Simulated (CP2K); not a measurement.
# PM6 run of C2H3B (BH2(CCH))

What is the vertical ionisation energy of C2H3B (BH2(CCH)) at PM6? 

The calculation is run with CP2K 2026.2.

3 further runs of the same task are left out: 2 that didn't finish, 1 set aside as unsound or not needed.

**1. The system as given**

C2H3B has 6 atoms, charge 0, and is taken as a singlet. SMILES: `[H]B([H])C#C`. Geometry: relaxed at GFN2-xTB.

Bond lengths: B1–C4 1.497 Å, C4–C5 1.207 Å, B1–H2 1.170 Å, B1–H3 1.170 Å, C5–H6 1.052 Å. Angles: B1–C4–C5 179.9°, H2–B1–C4 119.5°, H3–B1–C4 119.5°, C4–C5–H6 179.8°, H2–B1–H3 121.0°.

**2. The energy at PM6**

File molecule.xyz:

```xyz
6

B      0.568000     0.981560     0.005360
H      1.733690     0.971960     0.100340
H     -0.021130     1.988210    -0.085920
C     -0.181700    -0.313780    -0.000530
C     -0.784880    -1.359230    -0.006870
H     -1.313990    -2.268710    -0.012390
```

File molecule.inp:

```
&global
   project_name molecule
   run_type ENERGY
   print_level MEDIUM
&end

&force_eval
   method Quickstep
   &dft
      &qs
         method PM6
         eps_default 1.0E-10
         &se
            &coulomb
               cutoff [angstrom] 50
               rc_range [angstrom] 0
            &end
            &exchange
               cutoff [angstrom] 50
               rc_range [angstrom] 0
            &end
         &end
      &end
      &poisson
         periodic NONE
         poisson_solver ANALYTIC
      &end
      &scf
         scf_guess ATOMIC
         eps_scf 1.0E-07
         max_scf 100
         &diagonalization
            algorithm STANDARD
         &end
         &mixing
            method DIRECT_P_MIXING
            alpha 0.4
         &end
      &end
      &print
         &moments
            periodic F
            reference COM
            max_moment 1
         &end
         &mo ON
            energies T
            occupation_numbers T
            ndigits 6
            &each
               qs_scf 0
            &end
            add_last NUMERIC
         &end
         &hirshfeld OFF
         &end
      &end
   &end
   &subsys
      &cell
         abc 15 16.3 12.2
         periodic NONE
      &end
      &topology
         coord_file_name molecule.xyz
         coord_file_format XYZ
         &center_coordinates
         &end
      &end
   &end
&end
```

On the command line:

```console
$ OMP_NUM_THREADS=1 cp2k.psmp -i molecule.inp -o molecule.out
```

The log of the run:

```text
CP2K| version string:                                       CP2K version 2026.2
[...]
 GLOBAL| Method name                                                        CP2K
[...]
 GLOBAL| Run type                                                         ENERGY
[...]
                             - Atoms:                                          6
[...]
                             - Spherical basis functions:                     15
[...]
 Number of electrons:                                                         14
[...]
     1 P_Mix/Diag. 0.40E+00    0.0     0.95931070        -8.4405098952 -8.44E+00
[...]
    18 DIIS/Diag.  0.82E-07    0.0     0.00000008       -12.4410420573 -5.68E-14
  *** SCF run converged in    18 steps ***
  Core-core repulsion energy [eV]:                            521.74595870022404
  Core Hamiltonian energy [eV]:                              -522.64182808723342
  Two-electron integral energy [eV]:                         -675.28420321985141
  Electronic energy [eV]:                                    -860.28392969715912
  Total energy [eV]:                                         -338.53797099693509
  Atomic reference energy [eV]:                               341.16427799195100
  Heat of formation [kcal/mol]:                                60.56408287829596
[...]
 SE_DIPOLE| Moment [Debye]          0.09894233       0.16543855       0.00220938
 SE_DIPOLE| Derivative [a.u.]       0.00000000       0.00000000       0.00000000
 ENERGY| Total FORCE_EVAL ( QS ) energy [hartree]            -12.441042057306760
[...]
```

It took 0.46 s on 1 thread of Arm Neoverse N1, shared host; peak memory 0.14 GiB.

**3. The doublet cation at the same level**

molecule.xyz is that of step 2.

File mol.inp:

```
&GLOBAL
  PROJECT_NAME mol
  RUN_TYPE ENERGY
  PRINT_LEVEL MEDIUM
&END GLOBAL

&FORCE_EVAL
  METHOD QUICKSTEP
  &DFT
    CHARGE 1
    MULTIPLICITY 2
    SPIN_POLARIZED T
    ! Quickstep
    &QS
      METHOD PM6
      EPS_DEFAULT 1.0E-10
      &SE
        &COULOMB
          CUTOFF [angstrom] 50
          RC_RANGE [angstrom] 0
        &END COULOMB
        &EXCHANGE
          CUTOFF [angstrom] 50
          RC_RANGE [angstrom] 0
        &END EXCHANGE
      &END SE
    &END QS
    ! isolated system
    &POISSON
      PERIODIC NONE
      POISSON_SOLVER ANALYTIC
    &END POISSON
    ! self-consistent field
    &SCF
      SCF_GUESS ATOMIC
      EPS_SCF 1.0E-07
      MAX_SCF 50
      &OT
        MINIMIZER CG
        PRECONDITIONER FULL_SINGLE_INVERSE
      &END OT
      &OUTER_SCF
        EPS_SCF 1.0E-07
        MAX_SCF 10
      &END OUTER_SCF
    &END SCF
    &PRINT
      &MOMENTS
        PERIODIC F
        REFERENCE COM
        MAX_MOMENT 1
      &END MOMENTS
      &MO_CUBES
        NLUMO 3
        NHOMO -1
        WRITE_CUBE F
      &END MO_CUBES
      &HIRSHFELD OFF
      &END HIRSHFELD
    &END PRINT
  &END DFT
  ! atoms, cell and kinds
  &SUBSYS
    &CELL
      ABC 15 16.3 12.2
      PERIODIC NONE
    &END CELL
    &TOPOLOGY
      COORD_FILE_NAME molecule.xyz
      COORD_FILE_FORMAT XYZ
      &CENTER_COORDINATES
      &END CENTER_COORDINATES
    &END TOPOLOGY
  &END SUBSYS
&END FORCE_EVAL
```

On the command line:

```console
$ OMP_NUM_THREADS=1 cp2k.psmp -i mol.inp -o mol.out
```

The log of the run:

```text
CP2K| version string:                                       CP2K version 2026.2
[...]
 GLOBAL| Method name                                                        CP2K
[...]
 GLOBAL| Run type                                                         ENERGY
[...]
                             - Atoms:                                          6
[...]
                             - Spherical basis functions:                     15
[...]
 Number of electrons:                                                          7
[...]
     1 OT CG       0.80E-01    0.0     0.21648125        -9.0968885155 -9.10E+00
[...]
    17 OT CG       0.81E+00    0.0     0.00000005       -12.0642942581 -8.08E-13
  *** SCF run converged in    17 steps ***
  Core-core repulsion energy [eV]:                            521.74595870022404
  Core Hamiltonian energy [eV]:                              -494.89897529771446
  Two-electron integral energy [eV]:                         -710.26625083653084
  Electronic energy [eV]:                                    -850.03210071597982
  Total energy [eV]:                                         -328.28614201575579
  Atomic reference energy [eV]:                               341.16427799195100
  Heat of formation [kcal/mol]:                               296.97689419417230
[...]
 SE_DIPOLE| Moment [Debye]         -0.28173990      -0.48742385       0.00023361
 SE_DIPOLE| Derivative [a.u.]       0.00000000       0.00000000       0.00000000
 *** WARNING in qs_scf_post_se.F:140 :: Printing of MO cube files not ***
 *** implemented for Semi-Empirical method.                           ***
 ENERGY| Total FORCE_EVAL ( QS ) energy [hartree]            -12.064294258105463
[...]
```

Wall time 2.2 s (1 thread of Arm Neoverse N1, shared host); peak memory 0.14 GiB.

**4. Results**

At PM6:

| quantity | value |
| --- | --- |
| singlet C2H3B: total energy | -12.44104 Eh |
| singlet C2H3B: dipole moment | 0.19 D |
| singlet C2H3B: HOMO energy | -10.50 eV |
| singlet C2H3B: heat of formation | 60.6 kcal/mol |
| doublet cation: total energy | -12.06429 Eh |
| doublet cation: heat of formation | 297.0 kcal/mol |
| vertical ionisation energy (to the doublet cation) | 10.252 eV |

In words: Removing an electron at fixed nuclei costs 10.25 eV (236 kcal/mol).
